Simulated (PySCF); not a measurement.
**UPBE/STO-3G run of SiH3O (SMILES O[SiH2])**

What is the vertical doublet–quartet gap of SiH3O at UPBE/STO-3G? 

The calculation is run with PySCF 2.14.0.

10 further runs of the same task are left out: 10 set aside as unsound or not needed.

### Step 1. The structure to begin with

SiH3O: 5 atoms, total charge 0, spin state doublet. As SMILES, `O[SiH2]`. Geometry: relaxed at GFN2-xTB. This is one conformer, not always the lowest.

Bond lengths: O1–Si2 1.639 Å, O1–H3 0.952 Å, Si2–H4 1.458 Å, Si2–H5 1.448 Å. Angles: O1–Si2–H4 110.9°, O1–Si2–H5 101.7°, Si2–O1–H3 122.7°, H4–Si2–H5 117.6°.

### Step 2. A single-point energy at UPBE/STO-3G

Input file input.py:

```python
from pyscf import gto, dft

mol = gto.Mole()
mol.atom = [
    ('O', (0.557310, -0.433760, 0.798460)),
    ('Si', (0.001930, 0.341950, -0.533940)),
    ('H', (0.725690, -1.370660, 0.814800)),
    ('H', (-1.244820, -0.253580, -1.000760)),
    ('H', (-0.040110, 1.716040, -0.078560)),
]
mol.verbose = 3
mol.basis = 'sto-3g'
mol.spin = 1
mol.max_memory = 1860
mol.build()

mf = dft.UKS(mol)
mf.xc = 'pbe'
mf.grids.level = 5
mf.conv_tol = 1e-10
mf.kernel()
if not mf.converged:
    mf = mf.newton().run(mf.mo_coeff, mf.mo_occ)

e_tot = mf.e_tot
print('E(%s) = %.9f' % ('PBE', e_tot))
```

Command:

```bash
OMP_NUM_THREADS=1 python input.py
```

What it wrote:

```text
converged SCF energy = -361.775554576924  <S^2> = 0.75032328  2S+1 = 2.0003233
E(PBE) = -361.775554577
```

It took 3.3 s on 1 thread of Arm Neoverse V2, shared host; peak memory 0.19 GiB.

### Step 3. The quartet

Input file job.py:

```python
from pyscf import gto, dft

mol = gto.M(
    atom='''
O        0.557310      -0.433760       0.798460
Si       0.001930       0.341950      -0.533940
H        0.725690      -1.370660       0.814800
H       -1.244820      -0.253580      -1.000760
H       -0.040110       1.716040      -0.078560
''',
    spin=3,
    max_memory=1860,
    basis='sto-3g',
    verbose=3,
)

myscf = dft.UKS(mol, xc='pbe')
myscf.conv_tol = 1e-10
myscf.grids.level = 5
myscf.kernel()
if not myscf.converged:
    myscf = myscf.newton().run(myscf.mo_coeff, myscf.mo_occ)

energy = myscf.e_tot
print('Final energy', energy)
```

Command:

```bash
OMP_NUM_THREADS=1 python job.py
```

What it wrote:

```text
WARN: HOMO 0.135363858787824 >= LUMO -0.327926849299045

WARN: HOMO 0.288231109575886 >= LUMO 0.173448379234659

WARN: HOMO 0.256360118506787 >= LUMO -0.0216550941281896

WARN: HOMO 0.227340670001458 >= LUMO -0.103296100878331

WARN: HOMO 0.23443241745494 >= LUMO -0.109574164173393

WARN: HOMO 0.224866377101352 >= LUMO -0.120847518499052

WARN: HOMO 0.217845561649245 >= LUMO -0.128429347215359

WARN: HOMO 0.21674739874104 >= LUMO -0.13178447750222

WARN: HOMO 0.216353200797877 >= LUMO -0.132842841073959

WARN: HOMO 0.216194346191602 >= LUMO -0.133199575785183

WARN: HOMO 0.216223369873074 >= LUMO -0.13316411475886

WARN: HOMO 0.216234251085972 >= LUMO -0.133153539238476

WARN: HOMO 0.216237050542362 >= LUMO -0.133150730347956

WARN: HOMO 0.216236781280941 >= LUMO -0.133150552540436

WARN: HOMO 0.216236920533784 >= LUMO -0.133150488472098

converged SCF energy = -361.422215665604  <S^2> = 3.7505734  2S+1 = 4.0002867
Final energy -361.42221566560414
```

It took 4.2 s on 1 thread of Arm Neoverse V2, shared host; peak memory 0.2 GiB.

### Step 4. Outcome

Level: UPBE/STO-3G.

| quantity | value |
| --- | --- |
| doublet: total energy | -361.77555 Eh |
| doublet: dipole moment | 1.36 D |
| doublet: HOMO energy (highest over α and β) | -0.37 eV |
| doublet: LUMO energy (lowest over α and β) | 1.18 eV |
| doublet: ⟨S²⟩ | 0.750 |
| quartet: total energy | -361.42222 Eh |
| quartet: dipole moment | 0.98 D |
| quartet: ⟨S²⟩ | 3.751 |
| vertical energy of the quartet above the doublet | 9.615 eV |

In words: At this shape the quartet lies 9.61 eV (928 kJ/mol) above the doublet. In a minimal basis such a difference can be off by several eV, whatever the method. Mulliken charges (doublet) run from -0.39 on O1 to +0.45 on Si2. Mulliken charges (quartet) run from -0.13 on H5 to +0.26 on Si2; they depend strongly on the basis.
